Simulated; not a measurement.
# S3− (doublet): geometry and frequencies at several levels, part 2 of 2

Wanted for S3− (doublet): geometry and frequencies at several levels. Charge -1. Spin multiplicity 2.

Gaussian bases. Earlier steps stand in the parts before.

## Step 8: Frequencies, r2SCAN-D4/def2-TZVPPD

File input.yaml:

```yaml
crystal:
  periodic: [false, false, false]
  atoms:
    - { symbol: S, position_ang: [-1.69317357, -0.35019546, -0.00366256] }
    - { symbol: S, position_ang: [0.00112099, 0.70555074, -0.00291994] }
    - { symbol: S, position_ang: [1.69216258, -0.35535528, 0.00658251] }
magnetization:
  spin_polarized: true
  initial_magnetization: 1
total_charge: -1
basis:
  gaussian: { orbitals: def2-TZVPPD.json }
hamiltonian:
  xc: r2scan
  dispersion: d4
phonons: {}
```

The run is started by

```bash
dft run input.yaml --threads 2 --pin off --max-ram 5120MiB --backend cpu --events-out ev --progress --plain --runs-dir out
```

The log of the run, cut to the lines that bear on the results:

```text
Warning: RAYON_NUM_THREADS=2 ignored (pool sized by the plan → 2); use --threads N
[...]
Functional definition: r2SCAN
[...]
954 factors; their error is unknown
[...]
mean field -32507.26555723 eV, -1194.6199750123 hartree, gradient 5.3e-5 eV, S^2 0.755279; 0 other end points of the search recorded, 0 dependent functions left out
[...]
reference -32507.26560291 eV, -1194.6199766910 hartree; 25, 24 occupied and 128, 129 virtual orbitals, 954 factors
[...]
954 factors; their error is unknown
mean field -32507.26553791 eV, -1194.6199743023 hartree, gradient 2.1e-6 eV, S^2 0.755281; 0 other end points of the search recorded, 0 dependent functions left out
[...]
reference -32507.26558359 eV, -1194.6199759810 hartree; 25, 24 occupied and 128, 129 virtual orbitals, 954 factors
[...]
954 factors; their error is unknown
[...]
954 factors; their error is unknown
mean field -32507.26551719 eV, -1194.6199735406 hartree, gradient 2.3e-6 eV, S^2 0.755276; 0 other end points of the search recorded, 0 dependent functions left out
[...]
reference -32507.26556286 eV, -1194.6199752193 hartree; 25, 24 occupied and 128, 129 virtual orbitals, 954 factors
[...]
954 factors; their error is unknown
mean field -32507.26551686 eV, -1194.6199735286 hartree, gradient 2.3e-6 eV, S^2 0.755282; 0 other end points of the search recorded, 0 dependent functions left out
[...]
reference -32507.26556254 eV, -1194.6199752073 hartree; 25, 24 occupied and 128, 129 virtual orbitals, 954 factors
Total energy: -32507.28935913 eV, -1194.6208497159 hartree
Atom 0 at    -1.693174    -0.350195    -0.003663 Å, force     0.000036     0.000022     0.000000 eV/Å
Atom 1 at     0.001121     0.705551    -0.002920 Å, force    -0.000000    -0.000045     0.000000 eV/Å
Atom 2 at     1.692163    -0.355355     0.006583 Å, force    -0.000036     0.000022    -0.000000 eV/Å
Dipole moment:     0.000332     0.216203    -0.000895 e Å
Vibrations: 229.77 534.39 572.02 cm⁻¹, zero-point energy 0.082832 eV
```

Run time: 55 s. Hardware: 2 threads of Intel Xeon at 2.50GHz (Skylake/Cascade Lake), shared host; peak memory 0.27 GiB.

Harmonic frequencies (cm⁻¹; negative: imaginary): 230, 534, 572.

## Step 9: Relaxation, B3LYP-D4/def2-TZVPPD

File input.yaml:

```yaml
crystal:
  periodic: [false, false, false]
  atoms:
    - { symbol: S, position_ang: [-1.67777781, -0.35037989, -0.0036153] }
    - { symbol: S, position_ang: [0.00112148, 0.70587268, -0.00292127] }
    - { symbol: S, position_ang: [1.67676633, -0.35549278, 0.00653658] }
magnetization:
  spin_polarized: true
  initial_magnetization: 1
total_charge: -1
basis:
  gaussian: { orbitals: def2-TZVPPD.json }
hamiltonian:
  xc: { name: B3LYP }
  dispersion: d4
relax:
  f_tol: 0.002
  max_steps: 150
```

The run is started by

```bash
dft run input.yaml --threads 2 --pin off --max-ram 5120MiB --backend cpu --events-out ev --progress --plain --runs-dir out
```

The log of the run, cut to the lines that bear on the results:

```text
Warning: RAYON_NUM_THREADS=2 ignored (pool sized by the plan → 2); use --threads N
[...]
Functional definition: B3LYP
[...]
1032 factors; their error is unknown
[...]
mean field -32510.72725431 eV, -1194.7471900335 hartree, gradient 1.8e-5 eV, S^2 0.754821; 0 other end points of the search recorded, 0 dependent functions left out
[...]
reference -32510.72746309 eV, -1194.7471977061 hartree; 25, 24 occupied and 128, 129 virtual orbitals, 1032 factors
relax step   1: F+E_penalty+E_count = -32510.92271634 eV  Δ(F+E_penalty+E_count) = +0.000e0 eV  max|allowed force component| = 4.968e-1 eV/Å  Δτ_max = 0.0000 Å  (37 SCF iters, accepted)
[...]
relax step   3: F+E_penalty+E_count = -32510.93376203 eV  Δ(F+E_penalty+E_count) = -6.911e-5 eV  max|allowed force component| = 3.320e-2 eV/Å  Δτ_max = 0.0070 Å  (36 SCF iters, accepted)
[...]
relax step   4: F+E_penalty+E_count = -32510.93384638 eV  Δ(F+E_penalty+E_count) = -8.435e-5 eV  max|allowed force component| = 1.657e-4 eV/Å  Δτ_max = 0.0030 Å  (34 SCF iters, accepted)
1032 factors; their error is unknown
mean field -32510.73966876 eV, -1194.7476462561 hartree, gradient 1.8e-5 eV, S^2 0.754840; 1 other end points of the search recorded, 0 dependent functions left out
[...]
reference -32510.73987842 eV, -1194.7476539609 hartree; 25, 24 occupied and 128, 129 virtual orbitals, 1032 factors
Total energy: -32510.93405604 eV, -1194.7547898568 hartree
Atom 0 at    -1.697841    -0.354352    -0.003659 Å, force     0.000166     0.000040     0.000000 eV/Å
Atom 1 at     0.001134     0.713877    -0.002954 Å, force    -0.000000    -0.000080     0.000000 eV/Å
Atom 2 at     1.696817    -0.359526     0.006614 Å, force    -0.000166     0.000040    -0.000001 eV/Å
Dipole moment:     0.000348     0.226401    -0.000937 e Å
```

It took 65 s on 2 threads of Intel Xeon at 2.50GHz (Skylake/Cascade Lake), shared host; peak memory 0.46 GiB.

Step by step:

| step | E - E(step 1) (eV) | largest force component (eV/Å) |
| --- | --- | --- |
| 1 | 0.0000 | 0.4968 |
| 2 | -0.0110 | 0.0563 |
| 3 | -0.0110 | 0.0332 |
| 4 | -0.0111 | 0.0002 |

Step 1 is the start.

Before: Bond lengths: S1–S2 1.984 Å, S2–S3 1.984 Å. Angles: S1–S2–S3 115.5°.

After: Bond lengths: S1–S2 2.007 Å, S2–S3 2.007 Å. Angles: S1–S2–S3 115.5°.

## Step 10: Frequencies, B3LYP-D4/def2-TZVPPD

File input.yaml:

```yaml
crystal:
  periodic: [false, false, false]
  atoms:
    - { symbol: S, position_ang: [-1.69784075, -0.35435165, -0.00365943] }
    - { symbol: S, position_ang: [0.00113379, 0.71387734, -0.0029544] }
    - { symbol: S, position_ang: [1.69681696, -0.35952568, 0.00661384] }
magnetization:
  spin_polarized: true
  initial_magnetization: 1
total_charge: -1
basis:
  gaussian: { orbitals: def2-TZVPPD.json }
hamiltonian:
  xc: { name: B3LYP }
  dispersion: d4
phonons: {}
```

The run is started by

```bash
dft run input.yaml --threads 2 --pin off --max-ram 5120MiB --backend cpu --events-out ev --progress --plain --runs-dir out
```

The log of the run, cut to the lines that bear on the results:

```text
Warning: RAYON_NUM_THREADS=2 ignored (pool sized by the plan → 2); use --threads N
[...]
[... 1 set-up line as earlier in the session ...]
[...]
1032 factors; their error is unknown
[...]
mean field -32510.73966876 eV, -1194.7476462561 hartree, gradient 2.0e-5 eV, S^2 0.754840; 0 other end points of the search recorded, 0 dependent functions left out
[...]
reference -32510.73987842 eV, -1194.7476539609 hartree; 25, 24 occupied and 128, 129 virtual orbitals, 1032 factors
[...]
1032 factors; their error is unknown
mean field -32510.73964788 eV, -1194.7476454887 hartree, gradient 2.8e-6 eV, S^2 0.754840; 0 other end points of the search recorded, 0 dependent functions left out
[...]
reference -32510.73985752 eV, -1194.7476531930 hartree; 25, 24 occupied and 128, 129 virtual orbitals, 1032 factors
[...]
1032 factors; their error is unknown
[...]
mean field -32510.73963378 eV, -1194.7476449707 hartree, gradient 8.8e-7 eV, S^2 0.754840; 0 other end points of the search recorded, 0 dependent functions left out
[...]
reference -32510.73984345 eV, -1194.7476526760 hartree; 25, 24 occupied and 128, 129 virtual orbitals, 1032 factors
[...]
1032 factors; their error is unknown
mean field -32510.73962753 eV, -1194.7476447410 hartree, gradient 8.2e-7 eV, S^2 0.754840; 0 other end points of the search recorded, 0 dependent functions left out
[...]
reference -32510.73983718 eV, -1194.7476524453 hartree; 25, 24 occupied and 128, 129 virtual orbitals, 1032 factors
Total energy: -32510.93405604 eV, -1194.7547898568 hartree
Atom 0 at    -1.697841    -0.354352    -0.003659 Å, force     0.000167     0.000039     0.000000 eV/Å
Atom 1 at     0.001134     0.713877    -0.002954 Å, force    -0.000000    -0.000079     0.000000 eV/Å
Atom 2 at     1.696817    -0.359526     0.006614 Å, force    -0.000166     0.000040    -0.000001 eV/Å
Dipole moment:     0.000348     0.226400    -0.000937 e Å
Vibrations: 225.56 520.79 556.68 cm⁻¹, zero-point energy 0.080777 eV
```

Run time: 63 s. Hardware: 2 threads of Intel Xeon at 2.50GHz (Skylake/Cascade Lake), shared host; peak memory 0.46 GiB.

Harmonic frequencies (cm⁻¹; negative: imaginary): 226, 521, 557.

## Step 11: Relaxation, B2PLYP/def2-TZVPPD

File input.yaml:

```yaml
crystal:
  periodic: [false, false, false]
  atoms:
    - { symbol: S, position_ang: [-1.67777781, -0.35037989, -0.0036153] }
    - { symbol: S, position_ang: [0.00112148, 0.70587268, -0.00292127] }
    - { symbol: S, position_ang: [1.67676633, -0.35549278, 0.00653658] }
magnetization:
  spin_polarized: true
  initial_magnetization: 1
total_charge: -1
basis:
  gaussian: { orbitals: def2-TZVPPD.json }
hamiltonian:
  xc: { name: B2PLYP }
relax:
  f_tol: 0.002
  max_steps: 150
```

The run is started by

```bash
dft run input.yaml --threads 2 --pin off --max-ram 5120MiB --backend cpu --events-out ev --progress --plain --runs-dir out
```

The log of the run, cut to the lines that bear on the results:

```text
Warning: RAYON_NUM_THREADS=2 ignored (pool sized by the plan → 2); use --threads N
[...]
Functional definition: B2PLYP
[...]
985 factors; integrals over basis functions are off by at most 2.7e-4 eV
[...]
mean field -32494.14491117 eV, -1194.1378001631 hartree, gradient 7.9e-6 eV, S^2 0.763380; 2 other end points of the search recorded, 0 dependent functions left out
15 core orbitals not correlated: weight in the atoms' cores, before any rotation towards them, 1.000 or more for the frozen orbitals, at most 0.000 for the correlated occupied ones
reference -32494.14504487 eV, -1194.1378050763 hartree; 10, 9 occupied and 128, 129 virtual orbitals, 985 factors
second order -18.06882103 eV of doubles, -0.00000000 eV of singles
[...]
relax step   1: F+E_penalty+E_count = -32499.02349285 eV  Δ(F+E_penalty+E_count) = +0.000e0 eV  max|allowed force component| = 3.754e-1 eV/Å  Δτ_max = 0.0000 Å  (78 SCF iters, accepted)
[...]
985 factors; integrals over basis functions are off by at most 2.7e-4 eV
[...]
mean field -32494.14054328 eV, -1194.1376396459 hartree, gradient 2.9e-6 eV, S^2 0.763446; 3 other end points of the search recorded, 0 dependent functions left out
15 core orbitals not correlated: weight in the atoms' cores, before any rotation towards them, 1.000 or more for the frozen orbitals, at most 0.000 for the correlated occupied ones
reference -32494.14067732 eV, -1194.1376445718 hartree; 10, 9 occupied and 128, 129 virtual orbitals, 985 factors
second order -18.10883240 eV of doubles, -0.00000000 eV of singles
[...]
Total energy: -32499.03006207 eV, -1194.3173261472 hartree
Atom 0 at    -1.693420    -0.353086    -0.003651 Å, force     0.000103     0.000029     0.000000 eV/Å
Atom 1 at     0.001130     0.711332    -0.002944 Å, force    -0.000000    -0.000059     0.000000 eV/Å
Atom 2 at     1.692400    -0.358246     0.006595 Å, force    -0.000103     0.000030    -0.000000 eV/Å
Dipole moment:     0.000344     0.223691    -0.000926 e Å
```

It took 3.4 min on 2 threads of Intel Xeon at 2.50GHz (Skylake/Cascade Lake), shared host; peak memory 0.84 GiB.

The steps of the relaxation:

```
step  energy from step 1 (eV)  largest force component (eV/Å)
   1                   0.0000                          0.3754
   2                  -0.0063                          0.0408
   3                  -0.0064                          0.0253
   4                  -0.0064                          0.0001
```

Step 1 is the start.

Before: Bond lengths: S1–S2 1.984 Å, S2–S3 1.984 Å. Angles: S1–S2–S3 115.5°.

After: Bond lengths: S1–S2 2.001 Å, S2–S3 2.001 Å. Angles: S1–S2–S3 115.6°.

## Step 12: Geometries side by side

```
                level  S1–S2 (Å)  S2–S3 (Å)  rotational constants (MHz)  highest frequency (cm⁻¹)  CPU time
  PBE0-D4/def2-TZVPPD     1.9835     1.9835       21149, 2809.3, 2479.9                       600   1.8 min
   PBE-D4/def2-TZVPPD     2.0114     2.0114       20948, 2712.4, 2401.4                       550      69 s
r2SCAN-D4/def2-TZVPPD     1.9963     1.9963       21169, 2758.5, 2440.5                       572   1.7 min
 B3LYP-D4/def2-TZVPPD     2.0069     2.0069         20678, 2743.3, 2422                       557   1.7 min
   B2PLYP/def2-TZVPPD     2.0011     2.0011       20826, 2757.7, 2435.2                         -   5.3 min
```

Constants are for the commonest isotopes at the equilibrium geometry; times are CPU times of the relaxations.

## Step 13: Outcome

This closing draws on all 2 parts.

| quantity | value |
| --- | --- |
| S1–S2 at B2PLYP/def2-TZVPPD | 2.001 Å |
| S2–S3 at B2PLYP/def2-TZVPPD | 2.001 Å |
| frequencies at B3LYP-D4/def2-TZVPPD | 226 to 557 cm⁻¹ |

What this shows: The S–S distance spreads over 0.028 Å, from PBE0-D4/def2-TZVPPD (shortest) to PBE-D4/def2-TZVPPD. No mode is imaginary, so the geometry is a minimum.
